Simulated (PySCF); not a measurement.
Unrelated species, one level of theory. Level of theory: TDDFT CAM-B3LYP/def2-SVPD, vertical, gas phase, core orbitals frozen in the response in PySCF. Geometries: PBE0-D3(BJ)/def2-SVP; one conformer of each isolated species. Triplets are in the Tamm–Dancoff approximation. Atoms past krypton carry core potentials; spin–orbit coupling is left out. Ions are computed without counter-ions or solvent.

Question: Rank by computed lowest singlet excitation energy, highest first.
A. `CCCN([SiH3])[SiH3]`
B. `[C][Se]` [singlet]
C. `CC(C)(C)C([SiH3])[SiH3]`
D. `CO/C(F)=C\F`
E. `FC(OC=C)F`
F. `C#[N]->[Ru+2]1234(<-[C-]#[O+])(<-[C-]#[O+])<-[cH]5[cH]->1[cH]->2[cH-]->3[cH]->45`
G. `O=[O+][O-]`
H. `C=C(C)[SiH2]C#[C][GeH3]`

Answer: C (7.65 eV), E (7.19 eV), D (6.52 eV), A (6.11 eV), H (5.62 eV), B (4.26 eV), F (4.10 eV), G (2.18 eV).

| SMILES | S1 (eV) | f (S1) | T1 (eV) | HOMO (eV) | gap (eV) | S1 mainly |
| --- | --- | --- | --- | --- | --- | --- |
| CC(C)(C)C([SiH3])[SiH3] | 7.65 | 0.028 | 7.32 | -9.43 | 10.48 | H→L (79%) |
| C=COC(F)F | 7.19 | 0.172 | 4.38 | -9.03 | 10.14 | H→L (74%) |
| CO/C(F)=C\F | 6.52 | 0.025 | 4.29 | -8.40 | 9.55 | H→L (48%) |
| CCCN([SiH3])[SiH3] | 6.11 | 0.001 | – | -8.29 | 9.34 | H→L (66%) |
| C=C(C)[SiH2]C#[C][GeH3] | 5.62 | 0.000 | – | -8.88 | 9.53 | H-1→L/L+1 (≥60%) |
| [C][Se] | 4.26 | 0.002 | 2.85 | -10.06 | 8.62 | H→L/L+1 (99%) |
| C#[N]->[Ru+2]1234(<-[C-]#[O+])(<-[C-]#[O+])<-[cH]5[cH]->1[cH]->2[cH-]->3[cH]->45 | 4.10 | 0.002 | 3.58 | -12.67 | 8.54 | H→L (82%) |
| O=[O+][O-] | 2.18 | 0.000 | 1.36 | -11.50 | 7.58 | H→L (100%) |

H and L stand for HOMO and LUMO; a dash means that no computed state gives the value. A slash joins orbitals within 0.01 eV of each other, whose weights are summed (≥ marks a lower bound).

- `CC(C)(C)C([SiH3])[SiH3]`: Löwdin shares by element: HOMO carbon 37% or more, silicon 28% (atoms not listed hold the other 34%); LUMO silicon 29%, carbon 7% or more, hydrogen 6% or more (atoms not listed hold the other 57%).
- `C=COC(F)F`: Löwdin shares by element: HOMO carbon 66% or more, oxygen 21%; LUMO carbon 64% or more, oxygen 9%, hydrogen 7% or more (atoms not listed hold the other 20%).
- `CO/C(F)=C\F`: Löwdin shares by element: HOMO carbon 57% or more, oxygen 14%, fluorine 14% or more; LUMO carbon 57%, hydrogen 9% or more (atoms not listed hold the other 34%).
- `CCCN([SiH3])[SiH3]`: Löwdin shares by element: HOMO nitrogen 50%, silicon 17%, carbon 7% or more (atoms not listed hold the other 26%); LUMO silicon 40%, carbon 13% or more (atoms not listed hold the other 47%).
- `C=C(C)[SiH2]C#[C][GeH3]`: Löwdin shares by element: HOMO carbon 78% or more, silicon 6% (atoms not listed hold the other 16%); LUMO (one of a set within 0.03 eV) carbon 38% or more, silicon 13%, germanium 12% (atoms not listed hold the other 36%).
- `[C][Se]`: Löwdin shares by element: HOMO carbon 72%, selenium 28%; LUMO (one of a set within 0.03 eV) carbon 56%, selenium 44%.
- `C#[N]->[Ru+2]1234(<-[C-]#[O+])(<-[C-]#[O+])<-[cH]5[cH]->1[cH]->2[cH-]->3[cH]->45`: for S1 the Löwdin share of ruthenium is 48% in HOMO and 43% in LUMO.

Run times: 8 timed runs behind this (TDDFT CAM-B3LYP/def2-SVPD; inputs of 2 to 23 atoms) took 9.4 s to 5.1 min of wall time each (median 46 s), on one thread of various Arm Neoverse and Intel Xeon processors (where recorded). Some hosts were shared with other jobs, which can slow a run.
